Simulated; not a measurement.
`CBCl`. Charge 0, multiplicity 1.

```csv
atom,x (Å),y (Å),z (Å)
C1,0.6700,0.2466,0.0951
B2,-0.7906,-0.2562,-0.0084
Cl3,-1.3958,-1.0324,-1.4558
H4,1.2858,0.0527,-0.7830
H5,1.1475,-0.1974,0.9767
H6,0.6608,1.3259,0.2931
H7,-1.5777,-0.1393,0.8823
```

What are the harmonic wavenumbers in cm⁻¹ at PBE0-D4/def2-TZVP (finite differences of forces, unscaled)? (Estimate.)

The calculation gave: 57, 322, 630, 688, 894, 924, 1039, 1166, 1323, 1442, 1446, 2638, 3031, 3086, 3150.

Is this a minimum?

Yes, all 15 modes are real.

Give the ideal-gas thermochemistry at 298.15 K and 1 bar (rigid rotor, harmonic oscillator; point group Cs, symmetry number 1).

Zero-point energy 130.6 kJ/mol; H(298) − E = 144.9 kJ/mol; entropy 287.1 J/(mol·K), of which translation 160.4, rotation 97.4, vibration 29.4; G(298) − E = 59.3 kJ/mol. Modes under 100 cm⁻¹ are hindered rotations or soft bends, so the harmonic entropy is rough.

And at 400, 500, 600, 800 and 1000 K?


```csv
T (K),H − E (kJ/mol),S (J/mol/K),G − E (kJ/mol)
400,152.0,307.7,28.9
500,160.2,325.9,-2.7
600,169.4,342.6,-36.2
800,190.0,372.1,-107.7
1000,213.0,397.8,-184.8
```

Wall-clock times of runs on this molecule (7 atoms): PBE0-D4/def2-TZVP relaxation, 9 s; PBE0-D4/def2-TZVP vibrational analysis, 52 s. They ran on 2 threads (processor not recorded). The program was a development build.
